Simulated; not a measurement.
`NC1(O)C=N1` + H₂O → `OC1(O)C=N1` + NH₃  (formal hydrolysis of a C–N bond)

Computed with an electronic-structure code on PBE0-D4/def2-TZVP structures; ΔE is electronic, products minus reactants. CCSD(T)/CBS adds triple-zeta CCSD(T) − MP2 to the extrapolated MP2 energy (def2 sets, frozen cores). This one scheme is used for every species. Functionals use def2-TZVPP. HSE06 is defined as in plane-wave codes. One conformer a species, not always the lowest.

```json
{"level": "LDA (SPW92)", "ΔE (kJ/mol)": "1.4", "difference from CCSD(T)/CBS": "-5.2"}
{"level": "r2SCAN-D4", "ΔE (kJ/mol)": "-0.3", "difference from CCSD(T)/CBS": "-6.9"}
{"level": "r2SCANh-D4", "ΔE (kJ/mol)": "0.0", "difference from CCSD(T)/CBS": "-6.6"}
{"level": "HSE06-D4", "ΔE (kJ/mol)": "1.8", "difference from CCSD(T)/CBS": "-4.8"}
{"level": "ωB97X-V", "ΔE (kJ/mol)": "-0.9", "difference from CCSD(T)/CBS": "-7.5"}
{"level": "B2PLYP", "ΔE (kJ/mol)": "1.3", "difference from CCSD(T)/CBS": "-5.3"}
{"level": "revPBE", "ΔE (kJ/mol)": "-0.8", "difference from CCSD(T)/CBS": "-7.4"}
{"level": "BHLYP", "ΔE (kJ/mol)": "-1.7", "difference from CCSD(T)/CBS": "-8.3"}
{"level": "LC-ωPBE", "ΔE (kJ/mol)": "-0.6", "difference from CCSD(T)/CBS": "-7.2"}
{"level": "HF/def2-SVP", "ΔE (kJ/mol)": "-7.9", "difference from CCSD(T)/CBS": "-14.5"}
{"level": "HF/def2-TZVPP", "ΔE (kJ/mol)": "-4.5", "difference from CCSD(T)/CBS": "-11.1"}
{"level": "SCS-MP2/def2-TZVPP", "ΔE (kJ/mol)": "4.9", "difference from CCSD(T)/CBS": "-1.7"}
{"level": "CCSD/def2-TZVPP", "ΔE (kJ/mol)": "2.5", "difference from CCSD(T)/CBS": "-4.1"}
{"level": "CCSD(T)/def2-TZVPP", "ΔE (kJ/mol)": "3.2", "difference from CCSD(T)/CBS": "-3.4"}
{"level": "MP2/def2-QZVPP", "ΔE (kJ/mol)": "9.6", "difference from CCSD(T)/CBS": "3.0"}
{"level": "CCSD/CBS(def2)", "ΔE (kJ/mol)": "5.8", "difference from CCSD(T)/CBS": "-0.8"}
{"level": "CCSD(T)/CBS", "ΔE (kJ/mol)": "6.6", "difference from CCSD(T)/CBS": "0"}
```

(1) What do rigid-rotor, harmonic-oscillator terms from PBE0-D4/def2-TZVP frequencies (298.15 K, 1 bar) make of the CCSD(T)/CBS value? (Best estimate.)

Largest T1 diagnostic among the species: 0.012.

Results:

(1) The program gave: ΔZPE = +1.3 kJ/mol, ΔH = +7.2 kJ/mol, ΔS = -1 J/(mol·K), ΔG = +7.5 kJ/mol.

At CCSD(T), def2-SVP lies −9.4 kJ/mol from the extrapolated value and def2-TZVPP −3.4 kJ/mol. Leaving LDA and LC-ωPBE aside and taking each functional with its dispersion term where it has one, the values, not all of them listed here, spread over 6.9 kJ/mol, from B97M-V to revPBE-D4. In def2-TZVPP, CCSD(T) changes the Hartree–Fock value by +7.7 kJ/mol (the triples alone add +0.8 kJ/mol) and MP2 changes it by +11.9 kJ/mol.

CCSD(T)/CBS has its own doubt, a few kJ/mol and more with outer-core shells, so smaller differences from it don't rank the levels.

Wall times of runs on species here (3 to 9 atoms): revPBE-D4/def2-TZVPP single point (4 runs), 0.2 to 2.1 s each; LC-wPBE/def2-TZVPP single point (3 runs), 0.75 to 2.5 s each; r2SCANh-D4/def2-TZVPP single point (4 runs), 0.4 to 5 s each; wB97X-V/def2-TZVPP single point (4 runs), 0.5 to 7.5 s each; PBE0-D4/def2-TZVP relaxation (4 runs), 0.8 to 39 s each; PBE0-D4/def2-TZVP vibrational analysis (4 runs), 0.8 s to 2 min each. They ran on 2 threads of various AMD EPYC, Arm Neoverse and Intel Xeon processors (where recorded). Some hosts were shared, and the program was a development build.
